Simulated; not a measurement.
Reaction: C2H4Cl (SMILES C[CH]Cl, doublet) → C2H4Cl (SMILES [CH2]CCl, doublet)
Each species at its own B3LYP-D3(BJ)/def2-TZVP minimum.

Property: isomerisation energy (0 K, harmonic B3LYP-D3(BJ) zero-point energies), in kcal/mol. UHF or UKS for unpaired electrons; spin-orbit terms are left out. CBS(X,Y): correlation extrapolated as X^-3, Hartree-Fock from the larger set. A bracket is a step between two methods taken in the basis named. Functionals run without relativity, which enters their misses. Double hybrids freeze cores in their MP2 part. 'core' is core correlation in cc-pwCVTZ (1s frozen past Ne), 'X2C' scalar relativity in cc-pVTZ-DK, both at CCSD(T).

CCSD(T)/CBS(cc-pV(T+d)Z,cc-pV(Q+d)Z) + [CCSDT(Q) - CCSD(T)]/cc-pV(D+d)Z + core + X2C gives 4.5 kcal/mol.

**Question.** What does PBE/def2-TZVPD give here, and how do the other levels compare?

**Answer.** PBE gives 5.2 kcal/mol, 0.7 kcal/mol above it. Differences of the others: r2SCAN/def2-TZVPD 0.3; B3LYP/def2-TZVPD -0.3; PBE0/def2-TZVPD 0.9; B2PLYP/def2-TZVPD -0.1; CCSD(T)/CBS(cc-pV(T+d)Z,cc-pV(Q+d)Z) + core + X2C 0.0 kcal/mol. Nearer than PBE: r2SCAN/def2-TZVPD, B3LYP/def2-TZVPD, B2PLYP/def2-TZVPD, CCSD(T)/CBS(cc-pV(T+d)Z,cc-pV(Q+d)Z) + core + X2C.
